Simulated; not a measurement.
in.yaml

```yaml
crystal:
  periodic: [false, false, false]
  atoms:
    - {symbol: Al, position_ang: [0.000000, 0.000000, -1.492820]}
    - {symbol: Ga, position_ang: [0.000000, 0.000000, -0.277618]}
    - {symbol: O, position_ang: [0.000000, 0.000000, 0.634405]}
    - {symbol: H, position_ang: [0.000000, 0.000000, 1.136034]}
basis:
  gaussian: {orbitals: 6-31G, point_charges: [{charge: -1.00, position_ang: [4.871, -0.895, -0.175]}]}
total_charge: 1
magnetization: {spin_polarized: true, initial_magnetization: 4}
correlation: {method: ccsd, electrons: valence}
output: {forces: true}
```

```sh
$ dft run in.yaml --threads 1 --pin off --events-out ev --progress --plain --max-ram 2393MiB
```

Task: How does this run end?

Result: Converged. The input was made wrong on purpose (coordinates in the wrong unit), so the run isn't a sound calculation of what was asked.
```
517 factors; integrals over basis functions are off by at most 3.3e-4 eV
mean field evaluation 1: about -60820.7116 eV, gradient 4.7e1 eV
mean field evaluation 2: about -60821.2900 eV, gradient 4.7e1 eV
mean field evaluation 4: about -60830.8099 eV, gradient 4.6e0 eV
mean field evaluation 8: about -60831.1121 eV, gradient 4.4e-1 eV
mean field evaluation 16: about -60820.7116 eV, gradient 4.7e1 eV
mean field evaluation 32: about -60822.8055 eV, gradient 1.4e0 eV
mean field evaluation 64: about -60822.8685 eV, gradient 2.8e-2 eV
mean field -60831.11590822 eV, -2235.5022768158 hartree, gradient 1.9e-6 eV, S^2 6.007091; 0 other end points of the search recorded, 0 dependent functions left out
15 core orbitals not correlated: weight in the atoms' cores, before any rotation towards them, 0.992 or more for the frozen orbitals, at most 0.012 for the correlated occupied ones
reference -60831.11590822 eV, -2235.5022768158 hartree; 13, 9 occupied and 25, 29 virtual orbitals, 517 factors
second order -8.03818219 eV of doubles, -0.00000000 eV of singles
cycle   1  -7.38126114 eV  change    6.6e-1 eV  update   7.0e-2
cycle   2  -7.63129753 eV  change   -2.5e-1 eV  update   1.9e-2
cycle   3  -7.66487838 eV  change   -3.4e-2 eV  update   1.0e-2
cycle   4  -7.65556679 eV  change    9.3e-3 eV  update   2.5e-3
cycle   5  -7.65626675 eV  change   -7.0e-4 eV  update   1.1e-3
cycle   6  -7.65655993 eV  change   -2.9e-4 eV  update   3.8e-4
cycle   7  -7.65644146 eV  change    1.2e-4 eV  update   1.4e-4
cycle   8  -7.65648423 eV  change   -4.3e-5 eV  update   4.0e-5
cycle   9  -7.65647813 eV  change    6.1e-6 eV  update   1.2e-5
cycle  10  -7.65647262 eV  change    5.5e-6 eV  update   4.6e-6
cycle  11  -7.65647712 eV  change   -4.5e-6 eV  update   1.7e-6
the calculation of the forces begins
Total energy: -60838.77238534 eV, -2235.7836471603 hartree
Atom 0 at     0.000000     0.000000    -1.492820 Å, force     0.013084    -0.002404  -115.674227 eV/Å
Atom 1 at     0.000000     0.000000    -0.277618 Å, force     0.524312    -0.096337  -233.882965 eV/Å
Atom 2 at     0.000000     0.000000     0.634405 Å, force    -0.109870     0.020188   179.926350 eV/Å
Atom 3 at     0.000000     0.000000     1.136034 Å, force     0.164915    -0.030302   169.619298 eV/Å
Dipole moment:     0.106809    -0.019625     0.524747 e Å
```

The CCSD/6-31G run behind this (4 atoms in its input) needed 15 s on one thread of Intel Xeon at 2.5 GHz. The host was shared with other jobs. The program was a development build.
